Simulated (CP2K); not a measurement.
**Si2H6 (disilane) at GFN1-xTB**

Aim: the energy change on altering one bond length of Si2H6 (disilane) at GFN1-xTB, from 2 runs. 

The results are computed with CP2K 2026.2.

4 further runs of the same task are left out: 2 that didn't finish, 2 set aside as unsound or not needed.

## Step 1: The molecule

Si2H6: 8 atoms, total charge 0, spin state singlet. SMILES: `[SiH3][SiH3]`. The shape is that of a PBE0-D4/def2-TZVP optimisation.

Bond lengths: Si1–Si2 2.338 Å, Si1–H3 1.488 Å, Si1–H4 1.488 Å, Si1–H5 1.488 Å, Si2–H6 1.488 Å, Si2–H7 1.488 Å, Si2–H8 1.488 Å. Some angles: Si1–Si2–H6 110.3°, Si1–Si2–H7 110.3°, Si1–Si2–H8 110.3°, Si2–Si1–H3 110.3°, Si2–Si1–H4 110.3°, Si2–Si1–H5 110.3°, H6–Si2–H7 108.7°, H6–Si2–H8 108.7°, H7–Si2–H8 108.7°, H3–Si1–H4 108.7°.

## Step 2: The energy at GFN1-xTB

Contents of job.inp:

```
&GLOBAL
   PROJECT job
   RUN_TYPE ENERGY
   PRINT_LEVEL MEDIUM
&END

&FORCE_EVAL
   METHOD QS
   &DFT
      CHARGE 0
      MULTIPLICITY 1
      &QS
         METHOD XTB
         EPS_DEFAULT 1.0E-10
         &XTB
            GFN_TYPE TBLITE
            &TBLITE
               METHOD GFN1
            &END
            CHECK_ATOMIC_CHARGES F
         &END
      &END
      ! no periodic images
      &POISSON
         PERIODIC NONE
         POISSON_SOLVER ANALYTIC
      &END
      &SCF
         SCF_GUESS ATOMIC
         EPS_SCF 1.0E-06
         MAX_SCF 150
         ADDED_MOS 4
         &DIAGONALIZATION
            ALGORITHM STANDARD
         &END
         &MIXING
            METHOD DIRECT_P_MIXING
            ALPHA 0.4
         &END
      &END
      ! extra output
      &PRINT
         &MOMENTS
            PERIODIC F
            REFERENCE COM
            MAX_MOMENT 1
         &END
         &MO ON
            ENERGIES T
            OCCUPATION_NUMBERS T
            NDIGITS 6
            &EACH
               QS_SCF 0
            &END
            ADD_LAST NUMERIC
         &END
         &HIRSHFELD OFF
         &END
      &END
   &END
   ! atoms, cell and kinds
   &SUBSYS
      &CELL
         ABC [angstrom] 14.4 15.3 15.6
         PERIODIC NONE
      &END
      &COORD
         Si    -0.340500     0.490200    -1.004900
         Si     0.363500    -0.504400     0.991000
         H      0.833900     0.948200    -1.794900
         H     -1.112900    -0.483900    -1.821900
         H     -1.208000     1.664100    -0.717900
         H      1.139000     0.468600     1.806300
         H      1.228100    -1.680500     0.704000
         H     -0.811000    -0.959200     1.782600
      &END
      &TOPOLOGY
         &CENTER_COORDINATES
         &END
      &END
   &END
&END
```

On the command line:

```console
$ OMP_NUM_THREADS=1 cp2k.psmp -i job.inp > job.out 2>&1
```

Output:

```text
CP2K| version string:                                       CP2K version 2026.2
[...]
 GLOBAL| Method name                                                        CP2K
[...]
 GLOBAL| Run type                                                         ENERGY
[...]
                             - Atoms:                                          8
[...]
                             - Spherical basis functions:                     30
[...]
 Number of electrons:                                                         14
[...]
  *** SCF run converged in     8 steps ***
[...]
  Fermi energy:                                                -0.29883878760633
[...]
 TB_DIPOLE| Moment [Debye]         -0.00008670       0.00009343       0.00008467
 TB_DIPOLE| Derivative [a.u.]       0.00000000       0.00000000       0.00000000
[...]
 ENERGY| Total FORCE_EVAL ( QS ) energy [hartree]             -6.926539565757126
[...]
```

Wall time 0.28 s (1 thread of Arm Neoverse V1, shared host).

## Step 3: The distorted shape, same level

Contents of job.inp:

```
&GLOBAL
   PROJECT_NAME job
   RUN_TYPE ENERGY
   PRINT_LEVEL MEDIUM
&END

&FORCE_EVAL
   METHOD QUICKSTEP
   &DFT
      &QS
         METHOD XTB
         EPS_DEFAULT 1.0E-10
         &XTB
            GFN_TYPE TBLITE
            &TBLITE
               METHOD GFN1
            &END
            CHECK_ATOMIC_CHARGES F
         &END
      &END
      &POISSON
         PERIODIC NONE
         POISSON_SOLVER ANALYTIC
      &END
      &SCF
         SCF_GUESS ATOMIC
         EPS_SCF 1.0E-06
         MAX_SCF 150
         ADDED_MOS 4
         &DIAGONALIZATION
            ALGORITHM STANDARD
         &END
         &MIXING
            METHOD DIRECT_P_MIXING
            ALPHA 0.4
         &END
      &END
      &PRINT
         &MOMENTS
            PERIODIC F
            REFERENCE COM
            MAX_MOMENT 1
         &END
         &MO ON
            ENERGIES T
            OCCUPATION_NUMBERS T
            NDIGITS 6
            &EACH
               QS_SCF 0
            &END
            ADD_LAST NUMERIC
         &END
         &HIRSHFELD OFF
         &END
      &END
   &END
   &SUBSYS
      &CELL
         ABC 14.7 15.7 15.6
         PERIODIC NONE
      &END
      &COORD
         Si    -0.080242     0.138019    -1.091003
         Si     0.623758    -0.856581     0.904897
         H      1.094158     0.596019    -1.881003
         H     -0.852642    -0.836081    -1.908003
         H     -1.208000     1.664100    -0.717900
         H      1.399258     0.116419     1.720197
         H      1.488358    -2.032681     0.617897
         H     -0.550742    -1.311381     1.696497
      &END
      &TOPOLOGY
         &CENTER_COORDINATES
         &END
      &END
   &END
&END
```

On the command line:

```console
$ OMP_NUM_THREADS=1 cp2k.psmp job.inp > job.out
```

Output:

```text
CP2K| version string:                                       CP2K version 2026.2
[...]
 GLOBAL| Method name                                                        CP2K
[...]
 GLOBAL| Run type                                                         ENERGY
[...]
                             - Atoms:                                          8
[...]
                             - Spherical basis functions:                     30
[...]
 Number of electrons:                                                         14
[...]
  *** SCF run converged in    10 steps ***
[...]
  Fermi energy:                                                -0.31072893821785
[...]
 TB_DIPOLE| Moment [Debye]          0.35696826      -0.48301307      -0.12382718
 TB_DIPOLE| Derivative [a.u.]       0.00000000       0.00000000       0.00000000
[...]
 ENERGY| Total FORCE_EVAL ( QS ) energy [hartree]             -6.890780712548243
[...]
```

Wall time 0.28 s (1 thread of Arm Neoverse V1, shared host).

## Step 4: What came out

At GFN1-xTB:

| quantity | value |
| --- | --- |
| first shape: total energy | -6.92654 Eh |
| first shape: dipole moment (from atomic charges alone) | 0.00 D |
| first shape: HOMO energy | -11.51 eV |
| first shape: LUMO energy | -7.20 eV |
| first shape: HOMO–LUMO gap | 4.31 eV |
| distorted shape: total energy | -6.89078 Eh |
| distorted shape: dipole moment (from atomic charges alone) | 0.61 D |
| distorted shape: HOMO energy | -11.44 eV |
| distorted shape: LUMO energy | -7.54 eV |
| distorted shape: HOMO–LUMO gap | 3.90 eV |
| energy change with the Si1–H5 bond stretched from 1.488 to 1.934 Å | 0.973 eV |

**Reading.** With the Si1–H5 bond stretched from 1.488 to 1.934 Å the energy rises by 0.97 eV (93.9 kJ/mol). The first shape isn't relaxed at this level, so the change isn't measured from a minimum. The dipole (distorted shape) comes from point charges on the atoms alone, without atomic dipoles, so it is partial.
